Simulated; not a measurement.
# Al2NH4 radical: an energy map over two coordinates

Aim: map the energy of Al₂H₄N, SMILES [NH2][Al][AlH2], spin multiplicity 2 over two coordinates, and find its wells, ridges and stiffness.

The runs use an electronic-structure code; UKS PBE-D4/def2-SVP.

### Step 1. Where the work starts

SMILES `[NH2][Al][AlH2]`, 7 atoms, charge 0, spin multiplicity 2.

Atoms are counted from 1 here; the program's logs count them from 0.

Bond lengths: N1–Al2 1.791 Å, N1–H4 1.025 Å, N1–H5 1.024 Å, Al2–Al3 2.526 Å, Al3–H6 1.607 Å, Al3–H7 1.607 Å. Angles: Al2–N1–H4 125.4°, Al2–N1–H5 125.1°, H4–N1–H5 109.5°, N1–Al2–Al3 145.0°, Al2–Al3–H6 116.9°, Al2–Al3–H7 116.5°, H6–Al3–H7 121.1°.

Coordinates:

```xyz
7

N    -1.76739    0.04712   -1.08067
Al   -0.02535   -0.06867   -0.68131
Al    1.67820   -0.02374    1.18285
H    -2.52246    0.19833   -0.40434
H    -2.16233   -0.03007   -2.02219
H     2.54117    1.32197    1.34664
H     2.25816   -1.44494    1.65902
```

This geometry comes from a loose relaxation at PBE in a small basis, which is not shown.

### Step 2. Geometry optimisation

The input, input.yaml:

```yaml
crystal:
  periodic: [false, false, false]
  atoms:
    - { symbol: "N", position_ang: [-1.767388, 0.047124, -1.080672] }
    - { symbol: Al, position_ang: [-0.025348, -0.068672, -0.681313] }
    - { symbol: Al, position_ang: [1.678204, -0.023742, 1.182855] }
    - { symbol: H, position_ang: [-2.522463, 0.198327, -0.404339] }
    - { symbol: H, position_ang: [-2.162329, -0.030072, -2.022186] }
    - { symbol: H, position_ang: [2.541168, 1.321971, 1.346644] }
    - { symbol: H, position_ang: [2.258157, -1.444936, 1.659021] }
magnetization:
  spin_polarized: true
  initial_magnetization: 1
basis:
  gaussian: { orbitals: def2-SVP }
hamiltonian:
  xc: pbe
  dispersion: d4
output:
  forces: true
relax:
  f_tol: 0.003
  max_steps: 120
```

Launch:

```bash
$ dft run input.yaml --threads 1 --pin off --max-ram 2560MiB --backend cpu --events-out ev --progress --plain --runs-dir out
```

The log of the run, shortened:

```text
Warning: RAYON_NUM_THREADS=1 ignored (pool sized by the plan → 1); use --threads N
[...]
Functional definition: PBE
[...]
790 factors; their error is unknown
[...]
mean field -14733.50748719 eV, -541.4464134241 hartree, gradient 7.4e-5 eV, S^2 0.756467; 0 other end points of the search recorded, 0 dependent functions left out
[...]
reference -14733.50753047 eV, -541.4464150147 hartree; 19, 18 occupied and 51, 52 virtual orbitals, 790 factors
relax step   1: F+E_penalty+E_count = -14733.61903454 eV  Δ(F+E_penalty+E_count) = +0.000e0 eV  max|allowed force component| = 5.337e-3 eV/Å  Δτ_max = 0.0000 Å  (30 SCF iters, accepted)
[...]
relax step   2: F+E_penalty+E_count = -14733.61891022 eV  Δ(F+E_penalty+E_count) = +1.243e-4 eV  max|allowed force component| = 2.130e-2 eV/Å  Δτ_max = 0.0100 Å  (30 SCF iters, rejected (line search))
[...]
relax step   3: F+E_penalty+E_count = -14733.61905487 eV  Δ(F+E_penalty+E_count) = -2.033e-5 eV  max|allowed force component| = 1.734e-3 eV/Å  Δτ_max = 0.0050 Å  (25 SCF iters, accepted)
790 factors; their error is unknown
mean field -14733.50749960 eV, -541.4464138804 hartree, gradient 2.4e-5 eV, S^2 0.756483; 1 other end points of the search recorded, 0 dependent functions left out
[...]
reference -14733.50754290 eV, -541.4464154715 hartree; 19, 18 occupied and 51, 52 virtual orbitals, 790 factors
Total energy: -14733.61909817 eV, -541.4505150519 hartree
Atom 0 at    -1.766911     0.046626    -1.080546 Å, force     0.000702     0.000378    -0.000227 eV/Å
Atom 1 at    -0.024592    -0.072205    -0.683353 Å, force    -0.000175     0.000024    -0.000256 eV/Å
Atom 2 at     1.677736    -0.024541     1.182302 Å, force    -0.001034    -0.001530     0.000144 eV/Å
Atom 3 at    -2.521065     0.196863    -0.403001 Å, force     0.000711     0.000156    -0.000972 eV/Å
Atom 4 at    -2.162921    -0.025118    -2.022078 Å, force    -0.001734     0.000215     0.000476 eV/Å
Atom 5 at     2.538805     1.323010     1.345061 Å, force    -0.000059     0.000955    -0.000135 eV/Å
Atom 6 at     2.258948    -1.444634     1.661627 Å, force     0.001588    -0.000198     0.000970 eV/Å
Dipole moment:    -0.629103     0.031311    -0.266069 e Å
```

Wall time 11 s (1 thread of Arm Neoverse V1, shared host); peak memory 0.13 GiB.

Energy and force along the way:

```csv
step,energy from step 1 (eV),largest force component (eV/Å)
1,0.0000,0.0053
2,0.0001,0.0213
3,0.0000,0.0017
```

Bond lengths before and after, largest changes first:

```csv
bond,before (Å),after (Å),change (Å)
Al3–H7,1.607,1.608,+0.000
Al3–H6,1.607,1.607,+0.000
Al2–Al3,2.526,2.526,+0.000
N1–H5,1.024,1.024,+0.000
N1–H4,1.025,1.025,-0.000
N1–Al2,1.791,1.791,-0.000
```

### Step 3. The grid

The axes are (1) umbrella angle at Al3 (between each of its bonds and their common axis; 90 is planar): 15 values from 66.0 to 114.0 °; (2) change of the bonds Al3–Al2, Al3–H6, Al3–H7, all alike: 15 values from −0.211 to 0.325 Å.

Nothing else is relaxed (all other coordinates rigid). Energies count from the relaxed molecule at the same level. Points are written as (first, second).

Below, 3 of the grid's runs; all are launched alike.

### Step 4. The run at (103.7°, 0.172 Å)

The input, input.yaml:

```yaml
crystal:
  periodic: [false, false, false]
  atoms:
    - { symbol: "N", position_ang: [-1.623133, -0.02279, -1.555945] }
    - { symbol: Al, position_ang: [0.07125, -0.116519, -0.983372] }
    - { symbol: Al, position_ang: [1.677736, -0.024541, 1.182302] }
    - { symbol: H, position_ang: [-2.443642, 0.124587, -0.959765] }
    - { symbol: H, position_ang: [-1.920963, -0.10826, -2.531879] }
    - { symbol: H, position_ang: [2.729021, 1.410651, 1.21952] }
    - { symbol: H, position_ang: [2.425207, -1.593945, 1.563176] }
magnetization:
  spin_polarized: true
  initial_magnetization: 1
basis:
  gaussian: { orbitals: def2-SVP }
hamiltonian:
  xc: pbe
  dispersion: d4
output:
  forces: true
```

Launch:

```bash
$ dft run input.yaml --threads 1 --pin off --max-ram 2560MiB --backend cpu --events-out ev --progress --plain --runs-dir out
```

The log of the run, shortened:

```text
Warning: RAYON_NUM_THREADS=1 ignored (pool sized by the plan → 1); use --threads N
[...]
[... 1 set-up line as earlier in the session ...]
[...]
790 factors; their error is unknown
[...]
mean field -14733.14491039 eV, -541.4330889727 hartree, gradient 8.8e-5 eV, S^2 0.757519; 0 other end points of the search recorded, 0 dependent functions left out
[...]
reference -14733.14495382 eV, -541.4330905687 hartree; 19, 18 occupied and 51, 52 virtual orbitals, 790 factors
Total energy: -14733.25718023 eV, -541.4372148129 hartree
Atom 0 at    -1.623133    -0.022790    -1.555945 Å, force    -0.000286     0.008172     0.066731 eV/Å
Atom 1 at     0.071250    -0.116519    -0.983372 Å, force     0.398325     0.014521     0.462148 eV/Å
Atom 2 at     1.677736    -0.024541     1.182302 Å, force     1.134902    -0.152344    -0.306305 eV/Å
Atom 3 at    -2.443642     0.124587    -0.959765 Å, force    -0.031211     0.003226     0.000808 eV/Å
Atom 4 at    -1.920963    -0.108260    -2.531879 Å, force    -0.005402    -0.001515    -0.017706 eV/Å
Atom 5 at     2.729021     1.410651     1.219520 Å, force    -0.865643    -1.089134     0.028593 eV/Å
Atom 6 at     2.425207    -1.593945     1.563176 Å, force    -0.630686     1.217074    -0.234270 eV/Å
Dipole moment:    -0.745166     0.030729    -0.370134 e Å
```

It took 2.8 s on 1 thread of Arm Neoverse V1, shared host; peak memory 0.12 GiB.

That is 0.36 eV from the zero.

### Step 5. Point (83.1°, 0.172 Å)

The input, input.yaml:

```yaml
crystal:
  periodic: [false, false, false]
  atoms:
    - { symbol: "N", position_ang: [-2.364452, 0.204254, -0.232655] }
    - { symbol: Al, position_ang: [-0.582994, 0.028884, -0.289312] }
    - { symbol: Al, position_ang: [1.677736, -0.024541, 1.182302] }
    - { symbol: H, position_ang: [-2.91921, 0.35456, 0.615896] }
    - { symbol: H, position_ang: [-2.986142, 0.169815, -1.045533] }
    - { symbol: H, position_ang: [2.343607, 1.539201, 1.709263] }
    - { symbol: H, position_ang: [2.033132, -1.530976, 2.060455] }
magnetization:
  spin_polarized: true
  initial_magnetization: 1
basis:
  gaussian: { orbitals: def2-SVP }
hamiltonian:
  xc: pbe
  dispersion: d4
output:
  forces: true
```

Launch:

```bash
$ dft run input.yaml --threads 1 --pin off --max-ram 2560MiB --backend cpu --events-out ev --progress --plain --runs-dir out
```

The log of the run, shortened:

```text
Warning: RAYON_NUM_THREADS=1 ignored (pool sized by the plan → 1); use --threads N
[...]
[... 1 set-up line as earlier in the session ...]
[...]
790 factors; their error is unknown
[...]
mean field -14732.85036014 eV, -541.4222644506 hartree, gradient 1.6e-5 eV, S^2 0.758711; 3 other end points of the search recorded, 0 dependent functions left out
[...]
reference -14732.85040443 eV, -541.4222660783 hartree; 19, 18 occupied and 51, 52 virtual orbitals, 790 factors
Total energy: -14732.96186877 eV, -541.4263623170 hartree
Atom 0 at    -2.364452     0.204254    -0.232655 Å, force    -0.016308     0.017634     0.137421 eV/Å
Atom 1 at    -0.582994     0.028884    -0.289312 Å, force     0.922500    -0.075430     0.134224 eV/Å
Atom 2 at     1.677736    -0.024541     1.182302 Å, force    -0.631447     0.225036     1.444111 eV/Å
Atom 3 at    -2.919210     0.354560     0.615896 Å, force     0.003429     0.000360     0.003952 eV/Å
Atom 4 at    -2.986142     0.169815    -1.045533 Å, force     0.053842    -0.006338    -0.012782 eV/Å
Atom 5 at     2.343607     1.539201     1.709263 Å, force    -0.294171    -1.338314    -0.710265 eV/Å
Atom 6 at     2.033132    -1.530976     2.060455 Å, force    -0.037845     1.177050    -0.996661 eV/Å
Dipole moment:    -0.500331     0.023345    -0.225907 e Å
```

Wall time 4.4 s (1 thread of Arm Neoverse V1, shared host); peak memory 0.12 GiB.

Energy on the map's scale: 0.66 eV.

### Step 6. Point (96.9°, −0.019 Å)

The input, input.yaml:

```yaml
crystal:
  periodic: [false, false, false]
  atoms:
    - { symbol: "N", position_ang: [-1.789442, 0.056895, -1.011296] }
    - { symbol: Al, position_ang: [-0.041227, -0.065778, -0.64217] }
    - { symbol: Al, position_ang: [1.677736, -0.024541, 1.182302] }
    - { symbol: H, position_ang: [-2.532398, 0.207436, -0.321557] }
    - { symbol: H, position_ang: [-2.20057, -0.012615, -1.946495] }
    - { symbol: H, position_ang: [2.51399, 1.313773, 1.363127] }
    - { symbol: H, position_ang: [2.236863, -1.426874, 1.676607] }
magnetization:
  spin_polarized: true
  initial_magnetization: 1
basis:
  gaussian: { orbitals: def2-SVP }
hamiltonian:
  xc: pbe
  dispersion: d4
output:
  forces: true
```

Launch:

```bash
$ dft run input.yaml --threads 1 --pin off --max-ram 2560MiB --backend cpu --events-out ev --progress --plain --runs-dir out
```

The log of the run, shortened:

```text
Warning: RAYON_NUM_THREADS=1 ignored (pool sized by the plan → 1); use --threads N
[...]
[... 1 set-up line as earlier in the session ...]
[...]
790 factors; their error is unknown
[...]
mean field -14733.50086224 eV, -541.4461699617 hartree, gradient 6.8e-5 eV, S^2 0.756398; 0 other end points of the search recorded, 0 dependent functions left out
[...]
reference -14733.50090561 eV, -541.4461715554 hartree; 19, 18 occupied and 51, 52 virtual orbitals, 790 factors
Total energy: -14733.61289507 eV, -541.4502870925 hartree
Atom 0 at    -1.789442     0.056895    -1.011296 Å, force     0.000818    -0.001125    -0.013198 eV/Å
Atom 1 at    -0.041227    -0.065778    -0.642170 Å, force    -0.073839    -0.000742    -0.069358 eV/Å
Atom 2 at     1.677736    -0.024541     1.182302 Å, force    -0.160782     0.016072     0.011646 eV/Å
Atom 3 at    -2.532398     0.207436    -0.321557 Å, force     0.005367    -0.000288    -0.001253 eV/Å
Atom 4 at    -2.200570    -0.012615    -1.946495 Å, force    -0.002306     0.000464     0.002238 eV/Å
Atom 5 at     2.513990     1.313773     1.363127 Å, force     0.134982     0.195366     0.011307 eV/Å
Atom 6 at     2.236863    -1.426874     1.676607 Å, force     0.095760    -0.209747     0.058618 eV/Å
Dipole moment:    -0.615138     0.030997    -0.256864 e Å
```

Wall time 2.9 s (1 thread of Arm Neoverse V1, shared host); peak memory 0.11 GiB.

Energy on the map's scale: 0.006 eV.

### Step 7. Energy over the grid

225 points were computed. Energies in eV, from the relaxed molecule at the same level:

| change of the bonds Al3–Al2, Al3–H6, Al3–H7, all alike (Å) ↓, umbrella angle at Al3 (between each of its bonds and their common axis; 90 is planar) (°) → | 66.0 | 69.4 | 72.9 | 76.3 | 79.7 | 83.1 | 86.6 | 90.0 | 93.4 | 96.9 | 100.3 | 103.7 | 107.1 | 110.6 | 114.0 |
| --- | --- | --- | --- | --- | --- | --- | --- | --- | --- | --- | --- | --- | --- | --- | --- |
| 0.325 | 1.43 | 1.47 | 1.51 | 1.53 | 1.51 | 1.36 | 1.24 | 1.15 | 1.08 | 1.03 | 1.01 | 1.00 | 1.02 | 1.06 | 1.12 |
| 0.287 | 1.29 | 1.34 | 1.38 | 1.40 | 1.32 | 1.18 | 1.05 | 0.96 | 0.89 | 0.85 | 0.82 | 0.83 | 0.85 | 0.89 | 0.96 |
| 0.249 | 1.15 | 1.21 | 1.26 | 1.24 | 1.12 | 0.99 | 0.87 | 0.78 | 0.71 | 0.67 | 0.65 | 0.66 | 0.68 | 0.73 | 0.81 |
| 0.211 | 1.03 | 1.08 | 1.11 | 1.06 | 0.95 | 0.82 | 0.70 | 0.61 | 0.55 | 0.51 | 0.49 | 0.50 | 0.53 | 0.59 | 0.67 |
| 0.172 | 0.92 | 0.95 | 0.95 | 0.89 | 0.78 | 0.66 | 0.55 | 0.46 | 0.40 | 0.36 | 0.35 | 0.36 | 0.40 | 0.46 | 0.54 |
| 0.134 | 0.82 | 0.84 | 0.82 | 0.75 | 0.64 | 0.52 | 0.41 | 0.33 | 0.27 | 0.23 | 0.22 | 0.24 | 0.28 | 0.35 | 0.44 |
| 0.096 | 0.74 | 0.74 | 0.71 | 0.63 | 0.51 | 0.40 | 0.29 | 0.21 | 0.16 | 0.13 | 0.12 | 0.14 | 0.19 | 0.26 | 0.36 |
| 0.057 | 0.69 | 0.67 | 0.62 | 0.53 | 0.42 | 0.31 | 0.20 | 0.13 | 0.08 | 0.05 | 0.05 | 0.07 | 0.12 | 0.20 | 0.30 |
| 0.019 | 0.67 | 0.64 | 0.57 | 0.48 | 0.37 | 0.25 | 0.15 | 0.08 | 0.03 | 0.01 | 0.01 | 0.04 | 0.10 | 0.18 | 0.28 |
| −0.019 | 0.68 | 0.64 | 0.57 | 0.47 | 0.35 | 0.24 | 0.14 | 0.07 | 0.03 | 0.01 | 0.01 | 0.05 | 0.11 | 0.20 | 0.31 |
| −0.057 | 0.74 | 0.69 | 0.61 | 0.50 | 0.39 | 0.28 | 0.18 | 0.11 | 0.07 | 0.05 | 0.07 | 0.10 | 0.17 | 0.26 | 0.38 |
| −0.096 | 0.86 | 0.80 | 0.70 | 0.60 | 0.48 | 0.37 | 0.28 | 0.21 | 0.17 | 0.16 | 0.18 | 0.22 | 0.29 | 0.39 | 0.51 |
| −0.134 | 1.04 | 0.96 | 0.87 | 0.75 | 0.64 | 0.53 | 0.44 | 0.38 | 0.34 | 0.33 | 0.35 | 0.39 | 0.47 | 0.57 | 0.70 |
| −0.172 | 1.29 | 1.21 | 1.10 | 0.99 | 0.87 | 0.76 | 0.68 | 0.61 | 0.58 | 0.57 | 0.59 | 0.65 | 0.72 | 0.83 | 0.96 |
| −0.211 | 1.63 | 1.54 | 1.43 | 1.31 | 1.20 | 1.09 | 1.01 | 0.95 | 0.91 | 0.91 | 0.94 | 0.99 | 1.07 | 1.18 | 1.32 |

The largest force on an atom (eV/Å) at each point:

| change of the bonds Al3–Al2, Al3–H6, Al3–H7, all alike (Å) ↓, umbrella angle at Al3 (between each of its bonds and their common axis; 90 is planar) (°) → | 66.0 | 69.4 | 72.9 | 76.3 | 79.7 | 83.1 | 86.6 | 90.0 | 93.4 | 96.9 | 100.3 | 103.7 | 107.1 | 110.6 | 114.0 |
| --- | --- | --- | --- | --- | --- | --- | --- | --- | --- | --- | --- | --- | --- | --- | --- |
| 0.325 | 1.92 | 1.84 | 1.83 | 1.80 | 2.39 | 2.02 | 2.02 | 2.01 | 2.00 | 1.98 | 1.96 | 1.94 | 1.91 | 2.20 | 2.54 |
| 0.287 | 1.83 | 1.75 | 1.79 | 1.78 | 2.27 | 1.97 | 1.96 | 1.94 | 1.93 | 1.91 | 1.88 | 1.86 | 1.83 | 2.16 | 2.50 |
| 0.249 | 1.70 | 1.58 | 1.72 | 1.88 | 2.09 | 1.87 | 1.84 | 1.82 | 1.81 | 1.78 | 1.76 | 1.73 | 1.72 | 2.08 | 2.41 |
| 0.211 | 1.54 | 1.48 | 1.61 | 1.76 | 1.93 | 1.70 | 1.68 | 1.66 | 1.63 | 1.61 | 1.58 | 1.56 | 1.62 | 1.96 | 2.27 |
| 0.172 | 1.41 | 1.35 | 1.46 | 1.69 | 1.80 | 1.59 | 1.52 | 1.49 | 1.47 | 1.44 | 1.42 | 1.39 | 1.52 | 1.85 | 2.15 |
| 0.134 | 1.25 | 1.23 | 1.31 | 1.59 | 1.66 | 1.48 | 1.32 | 1.29 | 1.27 | 1.24 | 1.21 | 1.19 | 1.40 | 1.71 | 1.98 |
| 0.096 | 1.05 | 1.17 | 1.18 | 1.43 | 1.50 | 1.34 | 1.06 | 1.03 | 1.00 | 0.97 | 0.94 | 0.93 | 1.22 | 1.51 | 1.75 |
| 0.057 | 0.98 | 1.08 | 0.98 | 1.24 | 1.31 | 1.19 | 0.93 | 0.70 | 0.66 | 0.63 | 0.60 | 0.74 | 1.00 | 1.24 | 1.44 |
| 0.019 | 0.93 | 0.97 | 0.83 | 1.01 | 1.12 | 1.04 | 0.83 | 0.58 | 0.31 | 0.23 | 0.27 | 0.51 | 0.73 | 0.93 | 1.09 |
| −0.019 | 0.90 | 0.88 | 0.69 | 0.77 | 0.92 | 0.90 | 0.76 | 0.57 | 0.37 | 0.24 | 0.27 | 0.34 | 0.43 | 0.56 | 0.66 |
| −0.057 | 1.06 | 0.98 | 0.93 | 0.89 | 0.86 | 0.83 | 0.80 | 0.78 | 0.77 | 0.78 | 0.81 | 0.86 | 0.92 | 1.00 | 1.08 |
| −0.096 | 1.66 | 1.59 | 1.53 | 1.49 | 1.47 | 1.44 | 1.42 | 1.42 | 1.42 | 1.43 | 1.46 | 1.50 | 1.56 | 1.62 | 1.70 |
| −0.134 | 2.37 | 2.30 | 2.24 | 2.21 | 2.18 | 2.17 | 2.15 | 2.15 | 2.15 | 2.17 | 2.20 | 2.24 | 2.28 | 2.34 | 2.41 |
| −0.172 | 3.20 | 3.13 | 3.08 | 3.05 | 3.02 | 3.01 | 3.00 | 3.00 | 3.00 | 3.02 | 3.05 | 3.08 | 3.13 | 3.18 | 3.24 |
| −0.211 | 4.19 | 4.13 | 4.08 | 4.05 | 4.03 | 4.01 | 4.00 | 4.00 | 4.01 | 4.03 | 4.06 | 4.09 | 4.13 | 4.18 | 4.24 |

### Step 8. Outcome

```
                       quantity                                                                             value
                   lowest point                                                       (96.9°, −0.019 Å), 0.006 eV
         highest computed point                                       (66.0°, −0.211 Å), 1.62 eV above the lowest
largest force on an atom (eV/Å)  0.23 at (96.9°, 0.019 Å) to 4.24 at (114.0°, −0.211 Å); 0.24 at the lowest point
        time for the whole task                                                   19 min on 1 thread, shared host
```

What this shows: The lowest computed point is at (96.9°, −0.019 Å), 0.006 eV from the relaxed molecule at the same level. The grid is coarse, so the true minimum lies between grid points and may sit elsewhere than the lowest one. No other kind of well shows on this grid. The highest computed point, (66.0°, −0.211 Å), lies 1.62 eV above the lowest. Round the minimum the two coordinates are nearly uncoupled.
